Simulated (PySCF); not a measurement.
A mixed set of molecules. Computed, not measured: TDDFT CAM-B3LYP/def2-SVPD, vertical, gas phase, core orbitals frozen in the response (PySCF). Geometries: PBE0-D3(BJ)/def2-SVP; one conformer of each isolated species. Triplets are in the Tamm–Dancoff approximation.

Task: Rank by computed lowest singlet excitation energy, lowest first.
A. `Cl[Si]Cl` [singlet]
B. `COc1ccc2ccc(=O)oc2c1`
C. `FC/C=N\[SiH3]`
D. `[AlH2][C]#C`
E. `[Si](C)(Oc1cscc1)(C)C`
F. `C=CB(F)F`

Result: A (3.89 eV), C (4.07 eV), B (4.33 eV), D (4.74 eV), E (5.26 eV), F (6.72 eV).

```tsv
SMILES	S1 (eV)	α (au)	HOMO (eV)	T1 (eV)	f (S1)	S1 mainly
Cl[Si]Cl	3.89	57.3	-9.18	2.37	0.030	H→L (99%)
FC/C=N\[SiH3]	4.07	61.4	-8.47	3.51	0.000	H→L (96%)
COc1ccc2ccc(=O)oc2c1	4.33	134.1	-7.71	2.97	0.358	H→L (92%)
[H][Al]([H])[C]#C	4.74	50.2	-9.37	4.38	0.000	H→L (92%)
C[Si](C)(C)Oc1ccsc1	5.26	127.8	-7.40	3.57	0.105	H→L (94%)
C=CB(F)F	6.72	38.9	-10.00	3.91	0.001	H-1→L (98%)
```

H and L stand for HOMO and LUMO.

Time and hardware: 6 timed runs behind this (TDDFT CAM-B3LYP/def2-SVPD; inputs of 3 to 22 atoms) took 3.6 s to 6.2 min of wall time each (median 28 s), on one thread of various Arm Neoverse and Intel Xeon processors (where recorded). Some hosts were shared with other jobs.
